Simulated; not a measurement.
Two isomers of C3H5ClO: A = `C/C(Cl)=C\O`, B = `CO/C=C/Cl`.

Isolated molecules relaxed with PBE0-D4/def2-TZVP; ΔE leaves out vibrations. CCSD(T)/CBS is the MP2 limit (def2-TZVPP, def2-QZVPP) plus CCSD(T) − MP2 in def2-TZVPP, frozen cores. Double bonds are as drawn, so ΔE can hold a change between cis and trans. Functionals use def2-TZVPP. B3LYP here is the variant with VWN-RPA as its local correlation; programs differ in this. Each species was taken in one conformer, which may not be the lowest.

Problem. Which is lower in electronic energy at CCSD(T)/CBS, and by how much? (Best estimate.)

Solution. The program gave: A, by 15.2 kcal/mol.

Problem. Give E(B) − E(A) in kcal/mol with CCSD/def2-TZVPP, HF/def2-TZVPP, CCSD(T)/def2-TZVPP, MP2/def2-TZVPP, PBE-D4, B2PLYP, B3LYP. (Best estimate.)

Solution. The program gave: CCSD/def2-TZVPP 14.1, HF/def2-TZVPP 11.1, CCSD(T)/def2-TZVPP 14.4, MP2/def2-TZVPP 16.1, PBE-D4 14.9, B2PLYP 13.7, B3LYP 12.6. None reverses the order clearly.

Largest T1 diagnostic: 0.012.

The D4 term adds +0.9 kcal/mol with B3LYP and +0.5 kcal/mol with PBE0; it sums over pairs of atoms, weighted by their polarisabilities, and B3LYP, whose exchange is more repulsive, gets the larger term. In def2-TZVPP, CCSD(T) changes the Hartree–Fock value by +3.4 kcal/mol (the triples alone add +0.4 kcal/mol) and MP2 changes it by +5.0 kcal/mol.

Wall-clock times of runs on species here (10 atoms): PBE-D4/def2-TZVPP single point (2 runs), 2 to 2.3 s each; MP2/def2-QZVPP single point (2 runs), 17 to 19 s each; PBE0-D4/def2-TZVP relaxation (2 runs), 18 to 31 s each; PBE0-D4/def2-TZVP vibrational analysis, 2 min. They ran on 4 threads of Intel Xeon Platinum 8259CL. The hosts were shared, and the program was a development build.
